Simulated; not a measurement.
The gradient vanishes at this geometry of H3Si (charge +1), reached from a start meant as [H3Si]+ (point group Cs).

```xyz
4

Si    -0.2077     0.3290     0.7057
H     -0.6312     1.4046    -0.2320
H      0.8110    -0.6857    -0.2060
H      0.0279    -1.0478    -0.2677
```
Charge +1, spin multiplicity 3.

### Question
A frequency calculation with CAM-B3LYP/def2-TZVP, unrestricted follows. What does it show?

### Answer
Minimum. Vibrational wavenumbers (cm⁻¹): 665, 813, 917, 1449, 2135, 2740. At this level the state lies 70.9 kcal/mol above the end found at multiplicity 1. At this point <S²> = 2.00.
